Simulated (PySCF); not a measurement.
# RPA/ccECP-cc-pVDZ (core potential) run of BH (SMILES [BH])

Aim: the energy change on altering one bond length of BH at RPA/ccECP-cc-pVDZ (core potential), from 2 runs. The job is set up through a Python script.

The calculation is run with PySCF 2.14.0.

### Step 1. The molecule

The species is BH (2 atoms), typed as a singlet with charge 0. SMILES: `[BH]`. The bond length is the measured one.

Bond lengths: B1–H2 1.232 Å.

### Step 2. A single-point energy at RPA/ccECP-cc-pVDZ (core potential)

The input, calc.py:

```python
from pyscf import gto
from pyscf.gw.rpa import RPA

mol = gto.Mole()
mol.atom = 'B 0.000000 0.000000 0.000000; H 0.000000 0.000000 1.232400'
mol.charge = 0
mol.max_memory = 1860
mol.ecp = {'B': 'ccecp', 'H': 'ccecp'}
mol.basis = 'ccecp-cc-pvdz'
mol.spin = 0
mol.verbose = 4
mol.build()

mf = mol.RHF()
mf.conv_tol = 1e-10
mf.kernel()
if not mf.converged:
    mf = mf.newton().run(mf.mo_coeff, mf.mo_occ)

rpa = RPA(mf)
rpa.kernel()
e_exx = mf.e_tot
e_final = e_exx + rpa.e_corr
print('E = %.10f Eh' % e_final)
```

The run is started by

```sh
$ OMP_NUM_THREADS=1 python calc.py
```

Standard output:

```text
PySCF version 2.14.0

[INPUT] num. atoms = 2
[INPUT] num. electrons = 4
[INPUT] charge = 0
[INPUT] spin (= nelec alpha-beta = 2S) = 0
[INPUT] symmetry False subgroup None
[INPUT] Mole.unit = angstrom
[INPUT] Symbol           X                Y                Z      unit          X                Y                Z       unit  Magmom
[INPUT]  1 B      0.000000000000   0.000000000000   0.000000000000 AA    0.000000000000   0.000000000000   0.000000000000 Bohr   0.0
[INPUT]  2 H      0.000000000000   0.000000000000   1.232400000000 AA    0.000000000000   0.000000000000   2.328898475914 Bohr   0.0

nuclear repulsion = 1.28816263612463
number of shells = 8
number of NR pGTOs = 57
number of NR cGTOs = 18
basis = ccecp-cc-pvdz
ecp = {'B': 'ccecp', 'H': 'ccecp'}

******** <class 'pyscf.scf.hf.RHF'> ********
method = RHF
initial guess = minao
damping factor = 0
level_shift factor = 0
DIIS = <class 'pyscf.scf.diis.CDIIS'>
diis_start_cycle = 1
diis_space = 8
diis_damp = 0
SCF conv_tol = 1e-10
SCF conv_tol_grad = None
SCF max_cycles = 50
direct_scf = True
direct_scf_tol = 1e-13
Set gradient conv threshold to 1e-05
Initial guess from minao.
init E= -2.8992303121126
  HOMO = -0.188536185066477  LUMO = -0.00920539406121531  gap/eV = 4.87984
cycle= 1 E= -3.12702984202739  delta_E= -0.228  |g|= 0.142  |ddm|= 1.65
  HOMO = -0.361881970741903  LUMO = 0.0328658501623141  gap/eV = 10.74164
cycle= 2 E= -3.13833489614238  delta_E= -0.0113  |g|= 0.0326  |ddm|= 0.445
  HOMO = -0.343803835823301  LUMO = 0.0546696024857479  gap/eV = 10.84301
cycle= 3 E= -3.13909887491251  delta_E= -0.000764  |g|= 0.00723  |ddm|= 0.154
  HOMO = -0.345421904934007  LUMO = 0.0530898552042232  gap/eV = 10.84406
cycle= 4 E= -3.13914609923056  delta_E= -4.72e-05  |g|= 0.000648  |ddm|= 0.0516
  HOMO = -0.345333885962679  LUMO = 0.0531279599306978  gap/eV = 10.84270
cycle= 5 E= -3.13914652610641  delta_E= -4.27e-07  |g|= 5.28e-05  |ddm|= 0.00513
  HOMO = -0.345326990249381  LUMO = 0.0531356498628486  gap/eV = 10.84272
cycle= 6 E= -3.13914652897291  delta_E= -2.87e-09  |g|= 5.92e-06  |ddm|= 0.000467
  HOMO = -0.345328593935154  LUMO = 0.0531352670026163  gap/eV = 10.84275
cycle= 7 E= -3.13914652900843  delta_E= -3.55e-11  |g|= 4.14e-07  |ddm|= 7.16e-05
  HOMO = -0.345328374027495  LUMO = 0.0531353584899729  gap/eV = 10.84275
Extra cycle  E= -3.13914652900856  delta_E= -1.37e-13  |g|= 1.16e-07  |ddm|= 2.86e-06
converged SCF energy = -3.13914652900856
ETB for B: l = 0, exps = 0.081138 * 2^n , n = 0..8
ETB for B: l = 1, exps = 0.06884471753155794 * 2^n , n = 0..8
ETB for B: l = 2, exps = 0.058414 * 2^n , n = 0..8
ETB for B: l = 3, exps = 0.2021773078562478 * 2^n , n = 0..4
ETB for B: l = 4, exps = 0.699758 * 2^n , n = 0..0
ETB for H: l = 0, exps = 0.12611 * 2^n , n = 0..8
ETB for H: l = 1, exps = 0.43208363847755216 * 2^n , n = 0..4
ETB for H: l = 2, exps = 1.480424 * 2^n , n = 0..0

WARN: Even tempered Gaussians are generated as DF auxbasis for  B H

******** <class 'pyscf.gw.rpa.RPA'> ********
method = RPA
nocc = 2  nmo = 18
mem_avail = 1734.94  mem_blk = 0.00  auxlen = 154

******** <class 'pyscf.df.df.DF'> ********
auxbasis = auxmol.basis = {'B': [[0, [np.float64(20.771328), 1]], [0, [np.float64(10.385664), 1]], [0, [np.float64(5.192832), 1]], [0, [np.float64(2.596416), 1]], [0, [np.float64(1.298208), 1]], [0, [np.float64(0.649104), 1]], [0, [np.float64(0.324552), 1]], [0, [np.float64(0.162276), 1]], [0, [np.float64(0.081138), 1]], [1, [np.float64(17.62424768807883), 1]], [1, [np.float64(8.812123844039416), 1]], [1, [np.float64(4.406061922019708), 1]], [1, [np.float64(2.203030961009854), 1]], [1, [np.float64(1.101515480504927), 1]], [1, [np.float64(0.5507577402524635), 1]], [1, [np.float64(0.27537887012623175), 1]], [1, [np.float64(0.13768943506311587), 1]], [1, [np.float64(0.06884471753155794), 1]], [2, [np.float64(14.953984), 1]], [2, [np.float64(7.476992), 1]], [2, [np.float64(3.738496), 1]], [2, [np.float64(1.869248), 1]], [2, [np.float64(0.934624), 1]], [2, [np.float64(0.467312), 1]], [2, [np.float64(0.233656), 1]], [2, [np.float64(0.116828), 1]], [2, [np.float64(0.058414), 1]], [3, [np.float64(3.2348369256999647), 1]], [3, [np.float64(1.6174184628499824), 1]], [3, [np.float64(0.8087092314249912), 1]], [3, [np.float64(0.4043546157124956), 1]], [3, [np.float64(0.2021773078562478), 1]], [4, [np.float64(0.699758), 1]]], 'H': [[0, [np.float64(32.28416), 1]], [0, [np.float64(16.14208), 1]], [0, [np.float64(8.07104), 1]], [0, [np.float64(4.03552), 1]], [0, [np.float64(2.01776), 1]], [0, [np.float64(1.00888), 1]], [0, [np.float64(0.50444), 1]], [0, [np.float64(0.25222), 1]], [0, [np.float64(0.12611), 1]], [1, [np.float64(6.9133382156408345), 1]], [1, [np.float64(3.4566691078204173), 1]], [1, [np.float64(1.7283345539102086), 1]], [1, [np.float64(0.8641672769551043), 1]], [1, [np.float64(0.43208363847755216), 1]], [2, [np.float64(1.480424), 1]]]}
Lowest orbital energy difference:  3.9846e-01
E(RPA) = -3.23095731422213  E_corr = -0.0918104178373439  E_hf = -3.13914689638479
E = -3.2309569468 Eh
```

Run time: 0.58 s. Hardware: 1 thread of Arm Neoverse V2, shared host; peak memory 0.12 GiB.

### Step 3. The distorted shape

The input, run.py:

```python
from pyscf import gto
from pyscf.gw.rpa import RPA

mol = gto.M(
    atom='''
B        0.000000       0.000000      -0.246500
H        0.000000       0.000000       1.232400
''',
    charge=0,
    ecp='ccecp',
    basis='ccecp-cc-pvdz',
    verbose=3,
    max_memory=1860,
)

mf = mol.RHF()
mf.conv_tol = 1e-10
mf.kernel()
if not mf.converged:
    mf = mf.newton().run(mf.mo_coeff, mf.mo_occ)

rpa = RPA(mf)
rpa.kernel()
e_exx = mf.e_tot
e_final = e_exx + rpa.e_corr
print('Final energy', e_final)
```

The run is started by

```sh
$ OMP_NUM_THREADS=1 python run.py
```

Standard output:

```text
converged SCF energy = -3.12268734376269

WARN: Even tempered Gaussians are generated as DF auxbasis for  B H

E(RPA) = -3.21660622013036  E_corr = -0.0939183677729287  E_hf = -3.12268785235743
Final energy -3.2166057115356175
```

It took 0.58 s on 1 thread of Arm Neoverse V2, shared host; peak memory 0.12 GiB.

### Step 4. What came out

Level: RPA/ccECP-cc-pVDZ (core potential).

| quantity | value |
| --- | --- |
| first shape: total energy | -3.23096 Eh |
| first shape: dipole moment (Hartree–Fock density) | 1.84 D |
| first shape: HOMO energy (Hartree–Fock orbitals) | -9.40 eV |
| first shape: LUMO energy (Hartree–Fock orbitals) | 1.45 eV |
| first shape: HOMO–LUMO gap (Hartree–Fock orbitals) | 10.84 eV |
| first shape: RPA correlation energy | -91.8 mEh |
| distorted shape: total energy | -3.21661 Eh |
| distorted shape: dipole moment (Hartree–Fock density) | 0.99 D |
| distorted shape: HOMO energy (Hartree–Fock orbitals) | -9.56 eV |
| distorted shape: LUMO energy (Hartree–Fock orbitals) | 1.26 eV |
| distorted shape: HOMO–LUMO gap (Hartree–Fock orbitals) | 10.82 eV |
| distorted shape: RPA correlation energy | -93.9 mEh |
| energy change with the B1–H2 bond stretched from 1.232 to 1.479 Å | 0.391 eV |

**Reading.** With the B1–H2 bond stretched from 1.232 to 1.479 Å the energy rises by 0.39 eV (9.0 kcal/mol). The first shape isn't relaxed at this level, so the change isn't measured from a minimum.
